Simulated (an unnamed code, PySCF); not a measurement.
Gas-phase enthalpy of formation at 298 K, by the atomisation route, of C[C@H](Cl)CCCl (SMILES; C4H8Cl2). Structures are relaxed separately at B3LYP-D3(BJ)/def2-TZVP in the unnamed code, one conformer each, not searched for the lowest. Valence correlation only, unless marked. UHF or UKS for open shells. No spin-orbit coupling. Non-relativistic. CBS(X,Y): correlation extrapolated as X^-3; Hartree-Fock from the larger set. Thermal terms are rigid-rotor harmonic-oscillator values from B3LYP-D3(BJ) frequencies (PySCF) at 298.15 K and 1 atm. 1 Eh = 627.5095 kcal/mol.

| species | count | E, CCSD(T)/CBS(cc-pV(T+d)Z,cc-pV(Q+d)Z) (unnamed code) (Eh) | E, PBE/def2-TZVPD (unnamed code) (Eh) | measured ΔHf at 0 K (kcal/mol) | H(298) - H(0) of the element (kcal/mol) |
|---|---|---|---|---|---|
| C[C@H](Cl)CCCl | 1 | -1076.58370 | -1077.14298 | - | - |
| C atom | 4 | -37.78949 | -37.79605 | 169.98 | 0.25 |
| Cl atom | 2 | -459.70714 | -459.95933 | 28.59 | 1.10 |
| H atom | 8 | -0.49995 | -0.49962 | 51.63 | 1.01 |

Molecule: zero-point energy 71.92, H(298) - H(0) 5.22 kcal/mol. The route leaves out scalar relativity and anharmonic zero-point terms, the atoms' spin-orbit terms, and in the frozen-core level the core correlation. Atomic data: G2/97 table in ASE.

Measured: -46.6 kcal/mol (CRC Handbook, as tabulated in the package chemicals). This is an older compilation, not checked against later work.

**Question.** Work out De, D0 and ΔHf at 0 and 298 K at both levels, and their errors against the measured value.

**Answer.** 
The atoms' values sum to 1150.14 (0 K) and 11.28 (thermal), in kcal/mol.
- CCSD(T)/CBS(cc-pV(T+d)Z,cc-pV(Q+d)Z): De = 1262.46; D0 = 1262.46 - 71.92 = 1190.54; ΔHf(0 K) = 1150.14 - 1190.54 = -40.40; ΔHf(298 K) = -40.40 + 5.22 - 11.28 = -46.46; error +0.1.
- PBE/def2-TZVPD: De = 1282.10; D0 = 1282.10 - 71.92 = 1210.18; ΔHf(0 K) = 1150.14 - 1210.18 = -60.04; ΔHf(298 K) = -60.04 + 5.22 - 11.28 = -66.10; error -19.5.
